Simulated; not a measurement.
Isomers of C4H4O2, relaxed with PBE0-D4/def2-TZVP; electronic energies, one conformer each and not always the lowest. Functionals use def2-TZVPP; CBS adds triple-zeta CCSD(T) − MP2 to the MP2 limit of def2-TZVPP and def2-QZVPP.

Question: Order them by energy at frozen-core CCSD(T)/CBS, lowest first. (Best estimate.)
A. `C#CC(=O)OC`
B. `C=C1CC(=O)O1`
C. `C=C1OCC1=O`
D. `O=C1C=CCO1`
E. `OC=C=C1CO1`
F. `C#CCOC=O`
G. `Oc1ccco1`
H. `C#CCC(=O)O`

Answer: D (0.0 kcal/mol), G (13.3 kcal/mol), B (17.7 kcal/mol), H (23.9 kcal/mol), C (37.4 kcal/mol), A (38.6 kcal/mol), F (39.9 kcal/mol), E (76.4 kcal/mol).

Question: How do B3LYP, r2SCAN-D4, MP2/CBS(def2), ωB97M-V place them (kcal/mol, against `O=C1C=CCO1`)? (Estimate.)

Answer: Computed: 
| isomer | B3LYP | r2SCAN-D4 | MP2/CBS(def2) | ωB97M-V |
| --- | --- | --- | --- | --- |
| `C#CC(=O)OC` | 37.2 | 42.1 | 37.7 | 40.5 |
| `OC=C=C1CO1` | 71.9 | 73.9 | 76.8 | 76.1 |
| `C=C1OCC1=O` | 35.3 | 37.3 | 39.0 | 36.9 |
| `Oc1ccco1` | 14.2 | 13.6 | 10.4 | 12.9 |
| `C#CCC(=O)O` | 24.6 | 28.9 | 22.3 | 25.4 |
| `C#CCOC=O` | 39.3 | 44.8 | 39.3 | 41.6 |
| `C=C1CC(=O)O1` | 16.6 | 17.2 | 17.9 | 16.4 |

B3LYP here is the variant with VWN-RPA as its local correlation; programs differ in this.

Wall-clock times of runs on species here (10 atoms): PBE0-D4/def2-TZVPP single point (8 runs), 1.3 to 3.2 s each on 2 to 4 threads; PBE0-D4/def2-TZVP vibrational analysis (6 runs), 74 s to 2.5 min each on 4 threads. They ran on various AMD EPYC, Arm Neoverse and Intel Xeon processors (where recorded). Some hosts were shared, so the times are rough. The program was a development build.
